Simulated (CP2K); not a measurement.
# BH2F (SMILES BF): BLYP/cc-pVDZ (lebedev grid 302, ngrids 4, radial grid 75), part 2 of 2

CP2K 2026.2. The steps go on from the part before.

## 3. The triplet at the same level

File molecule.inp:

```
&GLOBAL
    PROJECT molecule
    RUN_TYPE ENERGY_FORCE
    PRINT_LEVEL MEDIUM
&END GLOBAL

&FORCE_EVAL
    METHOD QUICKSTEP
    &DFT
        BASIS_SET_FILE_NAME ./cc_pvdz.basis
        POTENTIAL_FILE_NAME POTENTIAL
        CHARGE 0
        MULTIPLICITY 3
        SPIN_POLARIZED T
        ! Quickstep
        &QS
            METHOD GAPW
            EPS_DEFAULT 1.0E-10
        &END QS
        ! real-space grids
        &MGRID
            CUTOFF 320
            REL_CUTOFF 50
            NGRIDS 4
        &END MGRID
        &POISSON
            PERIODIC NONE
            POISSON_SOLVER MULTIPOLE
        &END POISSON
        &SCF
            SCF_GUESS ATOMIC
            EPS_SCF 1.0E-06
            MAX_SCF 40
            &OT ON
                MINIMIZER DIIS
                PRECONDITIONER FULL_ALL
            &END OT
            &OUTER_SCF
                EPS_SCF 1.0E-06
                MAX_SCF 2
            &END OUTER_SCF
        &END SCF
        ! exchange and correlation
        &XC
            &XC_FUNCTIONAL BLYP
            &END XC_FUNCTIONAL
        &END XC
        &LOCALIZE
            METHOD JACOBI
            OPERATOR BERRY
            EPS_LOCALIZATION 1.0E-5
            ! extra output
            &PRINT
                &WANNIER_CENTERS
                    IONS+CENTERS T
                    FILENAME =centres.xyz
                &END WANNIER_CENTERS
                &WANNIER_SPREADS
                    FILENAME =spreads.txt
                &END WANNIER_SPREADS
            &END PRINT
        &END LOCALIZE
        ! extra output
        &PRINT
            &MOMENTS
                PERIODIC F
                REFERENCE COM
                MAX_MOMENT 2
            &END MOMENTS
            &MO_CUBES
                NLUMO 2
                NHOMO -1
                WRITE_CUBE F
            &END MO_CUBES
            &HIRSHFELD OFF
            &END HIRSHFELD
        &END PRINT
    &END DFT
    &SUBSYS
        &CELL
            ABC [angstrom] 9.1 8.5 8.5
            PERIODIC NONE
        &END CELL
        &COORD
            UNIT bohr
            B     -0.0515895    -0.0075589    -0.0582036
            F      2.0053774    -0.5606817     1.2281330
            H     -1.9133477    -1.2266212     0.3518670
            H      0.0646286     1.6811004    -1.5601579
        &END COORD
        &TOPOLOGY
            &CENTER_COORDINATES
            &END CENTER_COORDINATES
        &END TOPOLOGY
        &KIND B
            BASIS_SET cc-pVDZ
            POTENTIAL ALL
            LEBEDEV_GRID 302
            RADIAL_GRID 75
        &END KIND
        &KIND F
            BASIS_SET cc-pVDZ
            POTENTIAL ALL
            LEBEDEV_GRID 302
            RADIAL_GRID 75
        &END KIND
        &KIND H
            BASIS_SET cc-pVDZ
            POTENTIAL ALL
            LEBEDEV_GRID 302
            RADIAL_GRID 75
        &END KIND
    &END SUBSYS
    ! extra output
    &PRINT
        &FORCES ON
        &END FORCES
    &END PRINT
&END FORCE_EVAL
```

On the command line:

```bash
$ OMP_NUM_THREADS=1 cp2k.psmp molecule.inp > molecule.out
```

Output:

```text
CP2K| version string:                                       CP2K version 2026.2
 CP2K| Input file name                                              molecule.inp

 GLOBAL| Basis set file name                                     ./cc_pvdz.basis
 GLOBAL| Potential file name                                           POTENTIAL
 GLOBAL| Coordinate file name                                      __STD_INPUT__
 GLOBAL| Method name                                                        CP2K
 GLOBAL| Project name                                                   molecule
 GLOBAL| Run type                                                   ENERGY_FORCE
 GLOBAL| FFT library                                                       FFTW3
 GLOBAL| Diagonalization library                                       ScaLAPACK
 GLOBAL| Global print level                                               MEDIUM
 GLOBAL| Total number of message passing processes                             1
 GLOBAL| Number of threads for this process                                    1
 GLOBAL| CPU model name                                                  UNKNOWN

 CELL| Volume [angstrom^3]:                                           657.475000
 CELL| Vector a [angstrom]:       9.100     0.000     0.000   |a| =     9.100000
 CELL| Vector b [angstrom]:       0.000     8.500     0.000   |b| =     8.500000
 CELL| Vector c [angstrom]:       0.000     0.000     8.500   |c| =     8.500000
 CELL| Angle (b,c), alpha [degree]:                                    90.000000
 CELL| Angle (a,c), beta  [degree]:                                    90.000000
 CELL| Angle (a,b), gamma [degree]:                                    90.000000
 CELL| Numerically orthorhombic:                                             YES
 CELL| Periodicity                                                          NONE

 GENERATE|  Preliminary Number of Bonds generated:                             0
 GENERATE|  Achieved consistency in connectivity generation.

 PW_GRID| Information for grid number                                          1
 PW_GRID| Cutoff [a.u.]                                                     38.4
 PW_GRID| spherical cutoff:                                                   NO
 PW_GRID|   Bounds   1              0      49                Points:          50
 PW_GRID|   Bounds   2              0      49                Points:          50
 PW_GRID|   Bounds   3              0      49                Points:          50
 PW_GRID| Volume element (a.u.^3)  0.3549E-01     Volume (a.u.^3)      4436.8613
 PW_GRID| Grid span                                                    HALFSPACE

 DFT| Spin unrestricted (spin-polarized) Kohn-Sham calculation               UKS
 DFT| Multiplicity                                                             3
 DFT| Number of spin states                                                    2
 DFT| Charge                                                                   0
 DFT| Self-interaction correction (SIC)                                       NO
 DFT| Cutoffs: density                                              1.000000E-10
 DFT|          gradient                                             1.000000E-10
 DFT|          tau                                                  1.000000E-10
 DFT|          cutoff_smoothing_range                               0.000000E+00
 DFT| XC density smoothing                                                  NONE
 DFT| XC derivatives                                                          PW

 FUNCTIONAL| BECKE88:
 FUNCTIONAL| LYP:

 QS| Method:                                                                GAPW
 QS| Density plane wave grid type                        NON-SPHERICAL FULLSPACE
 QS| Number of grid levels:                                                    4
 QS| Density cutoff [a.u.]:                                                160.0
 QS| Multi grid cutoff [a.u.]: 1) grid level                               160.0
 QS|                           2) grid level                                53.3
 QS|                           3) grid level                                17.8
 QS|                           4) grid level                                 5.9
 QS| Grid level progression factor:                                          3.0
 QS| Relative density cutoff [a.u.]:                                        25.0
 QS| Interaction thresholds: eps_pgf_orb:                                1.0E-05
 QS|                         eps_filter_matrix:                          0.0E+00
 QS|                         eps_core_charge:                            1.0E-12
 QS|                         eps_rho_gspace:                             1.0E-10
 QS|                         eps_rho_rspace:                             1.0E-10
 QS|                         eps_gvg_rspace:                             1.0E-05
 QS|                         eps_ppl:                                    1.0E-02
 QS|                         eps_ppnl:                                   1.0E-07
 QS| GAPW|      One center basis from orbital basis primitives
 QS| GAPW|                   eps_fit:                                    1.0E-04
 QS| GAPW|                   eps_iso:                                    1.0E-12
 QS| GAPW|                   eps_svd:                                    1.0E-08
 QS| GAPW|                   eps_cpc:                                    1.0E-10
 QS| GAPW|   atom-r-grid: quadrature:                                     GC_LOG
 QS| GAPW|      atom-s-grid:  max l :                                          4
 QS| GAPW|      max_l_rho0 :                                                   2

[... 203 lines left out ...]
  Step     Update method      Time    Convergence         Total energy    Change
[... 3 lines left out ...]
  Decoupling Energy:                                               0.0001513675
[... 3 lines left out ...]
  Decoupling Energy:                                               0.0001481482
[... 3 lines left out ...]
  Decoupling Energy:                                               0.0001237407
[... 3 lines left out ...]
  Decoupling Energy:                                               0.0001373602
[... 3 lines left out ...]
  Decoupling Energy:                                               0.0001466514
[... 3 lines left out ...]
  Decoupling Energy:                                               0.0001389460
[... 3 lines left out ...]
  Decoupling Energy:                                               0.0001367126
[... 3 lines left out ...]
  Decoupling Energy:                                               0.0001245729
[... 3 lines left out ...]
  Decoupling Energy:                                               0.0001029648
[... 3 lines left out ...]
  Decoupling Energy:                                               0.0000909730
[... 3 lines left out ...]
  Decoupling Energy:                                               0.0000630172
[... 3 lines left out ...]
  Decoupling Energy:                                               0.0000526117
[... 3 lines left out ...]
  Decoupling Energy:                                               0.0000434348
[... 3 lines left out ...]
  Decoupling Energy:                                               0.0000334258
[... 3 lines left out ...]
  Decoupling Energy:                                               0.0000295159
[... 3 lines left out ...]
  Decoupling Energy:                                               0.0000271538
[... 3 lines left out ...]
  Decoupling Energy:                                               0.0000261154
[... 3 lines left out ...]
  Decoupling Energy:                                               0.0000254687
[... 3 lines left out ...]
  Decoupling Energy:                                               0.0000257243
[... 3 lines left out ...]
  Decoupling Energy:                                               0.0000262944
[... 14 lines left out ...]
  Hartree energy:                                              28.47536146514193
[... 5 lines left out ...]
  Total energy:                                              -125.70192143904627
[... 14 lines left out ...]
  Step     Update method      Time    Convergence         Total energy    Change
[... 3 lines left out ...]
  Decoupling Energy:                                               0.0000267568
[... 3 lines left out ...]
  Decoupling Energy:                                               0.0000268078
[... 3 lines left out ...]
  Decoupling Energy:                                               0.0000267877
[... 4 lines left out ...]
  *** SCF run converged in     7 steps ***
[... 11 lines left out ...]
  Hartree energy:                                              28.47534486247012
[... 5 lines left out ...]
  Total energy:                                              -125.70192742947717
[... 2 lines left out ...]
  outer SCF loop converged in   2 iterations or   47 steps
[... 8 lines left out ...]
 #  Atom  Element  Kind  Atomic population (alpha,beta) Net charge  Spin moment
       1     B        1         3.154600     2.097188    -0.251787     1.057412
       2     F        2         4.638415     4.310990     0.050595     0.327425
       3     H        3         0.603541     0.296055     0.100403     0.307486
       4     H        3         0.603444     0.295767     0.100789     0.307677
 # Total charge and spin        9.000000     7.000000    -0.000000     2.000000

 !-----------------------------------------------------------------------------!

 ELECTRIC/MAGNETIC MOMENTS
  Reference Point [Bohr]              9.67329228      7.48121832      8.87245459
  Charges
    Electronic=    -16.00000000    Core=    16.00000000    Total=    -0.00000000
  Dipoles are based on the traditional operator.
  Dipole moment [Debye]
    X= -0.5068100E+00 Y=  0.1368020E+00 Z= -0.3177757E+00  Total=      0.6136388
  Quadrupole moment [Debye*Angstrom]
                XX= -0.11372082E+02         XY=  0.94846461E+00         XZ=  0.31589423E+00
                YY= -0.12118635E+02         YZ= -0.18148987E+01         ZZ= -0.12710138E+02

  Eigenvalues of the occupied subspace spin            1
 ---------------------------------------------
     -24.35553523     -6.57850965     -1.14135942     -0.52435808
      -0.45821858     -0.43401433     -0.41636392     -0.33737342
      -0.09303073
 Fermi Energy [eV] :   -2.531495

  Eigenvalues of the occupied subspace spin            2
 ---------------------------------------------
     -24.34463525     -6.56960087     -1.11971498     -0.49800483
      -0.41854184     -0.39280995     -0.39121781
 Fermi Energy [eV] :  -10.645578

 LOCALIZE| The spread relative to a set of orbitals is computed
 LOCALIZE| Orbitals to be localized: All orbitals
 LOCALIZE| If fractional occupation, fully occupied MOs are those
           within occupation tolerance of       0.00000001
 LOCALIZE| Spread defined by the Berry phase operator
 LOCALIZE| Optimal unitary transformation generated by Jacobi algorithm

 LOCALIZATION| Computing localization properties for OCCUPIED ORBITALS. Spin:  1
    Spread Functional     sum_in -w_i ln(|z_in|^2)    sum_in w_i(1-|z_in|^2)
                          sum_in w_i(1-|z_in|^2)/n
    Initial Spread (Berry) :                32.9255073938       28.7151936366
                                             3.1905770707
    Localization by iterative Jacobi rotation
   Iteration:    100         Tolerance:  0.7867E-02        Time:   0.000
   Iteration:    200         Tolerance:  0.8184E-04        Time:   0.000
    Localization  for spin   1 converged in    247 iterations
    Spread Functional     sum_in -w_i ln(|z_in|^2)    sum_in w_i(1-|z_in|^2)
                          sum_in w_i(1-|z_in|^2)/n
    Total Spread (Berry) :                  16.5329697493       15.1523361817
                                             1.6835929091

 LOCALIZATION| Computing localization properties for OCCUPIED ORBITALS. Spin:  2
    Spread Functional     sum_in -w_i ln(|z_in|^2)    sum_in w_i(1-|z_in|^2)
                          sum_in w_i(1-|z_in|^2)/n
    Initial Spread (Berry) :                16.7154917730       15.1678752852
                                             2.1668393265
    Localization by iterative Jacobi rotation
    Localization  for spin   2 converged in     74 iterations
    Spread Functional     sum_in -w_i ln(|z_in|^2)    sum_in w_i(1-|z_in|^2)
                          sum_in w_i(1-|z_in|^2)/n
    Total Spread (Berry) :                  12.3237604717       11.4818770552
                                             1.6402681507

  Using OT eigensolver for additional unoccupied orbitals spin            1
  Lowest Eigenvalues of the unoccupied subspace spin            1
 -----------------------------------------------------
 OT| Eigensolver reached convergence in 163 iterations
       0.06882429      0.07812977

  Using OT eigensolver for additional unoccupied orbitals spin            2
  Lowest Eigenvalues of the unoccupied subspace spin            2
 -----------------------------------------------------
 OT| Eigensolver reached convergence in 165 iterations
      -0.27980656     -0.02796744

 HOMO - LUMO gap [eV] :    4.404299
 HOMO - LUMO gap [eV] :    3.031654
  Decoupling Energy:                                               0.0000267909

 ENERGY| Total FORCE_EVAL ( QS ) energy [hartree]           -125.701927429486503

 FORCES| Atomic forces [hartree/bohr]
 FORCES|   Atom     x               y               z               |f|
 FORCES|      1 -1.00072831E-03  2.56723237E-04 -5.96146279E-04   1.19279267E-03
 FORCES|      2  3.94768772E-02 -1.05988520E-02  2.46779989E-02   4.77468651E-02
 FORCES|      3 -2.80486940E-02 -7.76895401E-03 -3.51616415E-03   2.93163656E-02
 FORCES|      4 -1.04233571E-02  1.81132322E-02 -2.05650644E-02   2.93199152E-02
 FORCES| Sum     4.09783136E-06  2.14942453E-06  6.24075911E-07
 FORCES| Total atomic force                                       4.66923103E-06

 MEMORY| Estimated peak process memory [MiB]                                 614

 -------------------------------------------------------------------------------
 ----                             MULTIGRID INFO                            ----
 -------------------------------------------------------------------------------
 count for grid        1:          23123          cutoff [a.u.]          160.00
 count for grid        2:           2381          cutoff [a.u.]           53.33
 count for grid        3:           1104          cutoff [a.u.]           17.78
 count for grid        4:            216          cutoff [a.u.]            5.93
 total gridlevel count  :          26824

 -------------------------------------------------------------------------------
 -                                                                             -
 -                                T I M I N G                                  -
 -                                                                             -
 -------------------------------------------------------------------------------
 SUBROUTINE                       CALLS  ASD         SELF TIME        TOTAL TIME
                                MAXIMUM       AVERAGE  MAXIMUM  AVERAGE  MAXIMUM
 CP2K                                 1  1.0    0.010    0.010   42.857   42.857
 qs_forces                            1  2.0    0.000    0.000   42.638   42.638
 qs_energies                          1  3.0    0.000    0.000   41.876   41.876
 scf_env_do_scf                       1  4.0    0.000    0.000   40.674   40.674
 scf_env_do_scf_inner_loop           47  5.0    0.003    0.003   39.095   39.095
 rebuild_ks_matrix                   48  6.9    0.000    0.000   36.024   36.024
 qs_ks_build_kohn_sham_matrix        48  7.9    0.007    0.007   36.024   36.024
 qs_ks_update_qs_env                 49  6.0    0.000    0.000   35.268   35.268
 qs_vxc_create                       48  8.9    0.001    0.001   21.809   21.809
 xc_vxc_pw_create                    48  9.9    0.437    0.437   21.808   21.808
 fft_wrap_pw1pw2                   1632 11.3    0.024    0.024   20.959   20.959
 fft_wrap_pw1pw2_160               1056 12.8    0.179    0.179   20.278   20.278
 fft3d_s                           1633 13.3   12.671   12.671   12.681   12.681
 xc_pw_derive                       576 11.9    0.005    0.005   12.404   12.404
 xc_rho_set_and_dset_create          48 10.9    1.441    1.441   12.022   12.022
 -------------------------------------------------------------------------------

 -------------------------------------------------------------------------------
```

It also wrote centres.xyz:

```text
13
 Particles+Wannier centers. Iteration:1_0
  B         4.4983500025        4.1257499852        4.3070499863
  F         5.5868500048        3.8330500059        4.9877499976
  H         3.5131499952        3.4806500002        4.5240500017
  H         4.5598499723        5.0193499998        3.5122500024
  X        -3.5132464152        3.8330778063       -3.5123148175
  X         4.4985719393        4.1257036513       -4.1927602393
  X        -3.4848405766        3.5705545891       -3.5427297166
  X        -3.3332452531        3.9742578542       -3.6424227282
  X        -3.8382943619        3.9156462623       -3.7006194529
  X         4.5438700838       -3.6786992654        3.6927048464
  X        -3.5518280166        3.9096366105       -3.2577744937
  X         3.7320620577        3.6296717697       -4.0213620090
  X         4.4328953305        4.1376852035       -4.2438098967
      11
 Particles+Wannier centers. Iteration:1_0
  B         4.4983500025        4.1257499852        4.3070499863
  F         5.5868500048        3.8330500059        4.9877499976
  H         3.5131499952        3.4806500002        4.5240500017
  H         4.5598499723        5.0193499998        3.5122500024
  X        -3.5132737639        3.8330719909       -3.5123452479
  X         4.4985855337        4.1256739997       -4.1927934481
  X        -3.3125362958        3.6806328775       -3.5411174381
  X        -3.7135206577        4.0596805107       -3.8523228799
  X        -3.9412579720        3.7264285619       -3.6371725758
  X        -3.5894918451        3.9961299961       -3.3331433656
  X         4.0831789891        4.2417997275        4.0440306864
```

It also wrote spreads.txt:

```text
9
1_0
     1      0.04599333      0.04594173
     2      0.14809443      0.14756075
     3      1.24762435      1.20882666
     4      1.33219216      1.28973165
     5      1.31296300      1.27152129
     6      2.49849104      2.35056517
     7      1.19842294      1.16247774
     8      2.49484389      2.34919017
     9      6.25434462      5.32652102
 Total    16.5329697493   15.1523361817
     7
1_0
     1      0.04510546      0.04505584
     2      0.14724745      0.14671989
     3      1.36632674      1.32164634
     4      2.31998172      2.19298437
     5      2.33938578      2.20784591
     6      1.63068018      1.56584816
     7      4.47503315      4.00177656
 Total    12.3237604717   11.4818770552
```

Wall time 43 s (1 thread of Arm Neoverse V2, shared host); peak memory 0.6 GiB.

Atomic charges (e):

| atom | Mulliken |
| --- | --- |
| B1 | -0.252 |
| F2 | +0.051 |
| H3 | +0.100 |
| H4 | +0.101 |

## 4. Summary of results

This closing draws on all 2 parts.

Level: BLYP/cc-pVDZ (lebedev grid 302, ngrids 4, radial grid 75).

| quantity | value |
| --- | --- |
| singlet: total energy | -125.89580 Eh |
| singlet: dipole moment | 0.42 D |
| singlet: HOMO energy | -7.47 eV |
| singlet: LUMO energy | -1.87 eV |
| singlet: HOMO–LUMO gap | 5.60 eV |
| singlet: largest force on an atom | 1.067 eV/Å |
| triplet: total energy | -125.70193 Eh |
| triplet: dipole moment | 0.61 D |
| triplet: HOMO energy (highest over α and β) | -2.53 eV |
| triplet: ⟨S²⟩ | 2.002 |
| triplet: largest force on an atom | 2.455 eV/Å |
| vertical energy of the triplet above the singlet | 5.275 eV |

**Reading.** At this shape the triplet lies 5.28 eV (509 kJ/mol) above the singlet. The largest force (singlet) is 1.07 eV/Å: the shape isn't a stationary point for this species at this level.
